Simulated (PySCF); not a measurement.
How does the mean 1H shielding change from wB97X-D/pcSseg-2 to KT3/pcSseg-2?

PySCF (NMR shieldings with GIAOs, density fitting), isolated neutral molecules in closed-shell states, PBE0-D3(BJ)/def2-TZVP geometries kept fixed through all settings. wB97X-D: range-separated exact exchange; KT3: no exact exchange.

Mean 1H shielding (ppm):

| molecule | wB97X-D/pcSseg-2 | KT3/pcSseg-2 |
| --- | --- | --- |
| C#CCCCl | 28.92 | 28.77 |
| O=S=Nc1ccccc1 | 23.54 | ? |
| N#C/C=C\N | 26.70 | 26.77 |
| c1c[nH]cn1 | 23.95 | 24.00 |
| C[SiH2]Cl | 29.26 | 29.23 |
| Sc1ccccc1 | 24.79 | 25.10 |
| c1cn[nH]c1 | 23.71 | 23.85 |
| C[Si](F)(F)N=C=O | 31.23 | 31.24 |
| [SiH4] | 27.90 | 28.06 |

**Question.** What should KT3/pcSseg-2 give for `O=S=Nc1ccccc1`?

**Answer.** The functional change moves the other 8 molecules by +0.07 ppm on average (standard deviation 0.14), which puts `O=S=Nc1ccccc1` at 23.54 + 0.07 = 23.61 ppm. A straight line through the pairs, y = 0.971x + 0.85, gives 23.71 ppm. The run gave 23.86 ppm: the mean change misses by 0.25, the line by 0.15 ppm.

**Question.** Which of the two rules would one have trusted beforehand?

**Answer.** Leaving out each listed molecule in turn and predicting it from the rest, the mean change misses by 0.114 ppm on average and the line by 0.116; so neither has a clear lead.

**Question.** Is the change the same for all, and does it alter the order of the molecules?

**Answer.** Among the 8 molecules with both values given it runs from -0.15 ppm for `C#CCCCl` to +0.31 ppm for `Sc1ccccc1`; `O=S=Nc1ccccc1` moves by +0.32 ppm, outside this range. The change is not of one sign for all. No pair among the 8 changes order.

The figures describe these molecules alone; neither level is taken as the truth.

Wall times with 5 to 14 atoms in the input: KT3/pcSseg-2 NMR shielding (9 runs), 3.8 to 63 s each; wB97X-D/pcSseg-2 NMR shielding (9 runs), 3.4 to 80 s each. They ran on 1 to 2 threads of various Arm Neoverse and Intel Xeon processors. This isn't a like-for-like benchmark. The hosts were shared, so the times are rough.
